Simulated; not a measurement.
How the bulk modulus of 4H SiC moves with the method

No measured value is used here.

```csv
level (code),value (GPa),cell (Å³/atom)
LDA,231,10.14
PBE,213,10.50
PBEsol,223,10.33
PBE-D3(BJ),222,10.28
r²SCAN,228,10.33
r²SCAN+rVV10,230,10.30
```

Each level is taken at its own relaxed cell. Cutoffs differ between the levels. The program's density-functional and Hartree–Fock values are scalar-relativistic unless marked +SOC, with PAW data made under PBE.

The program is a first-principles code.
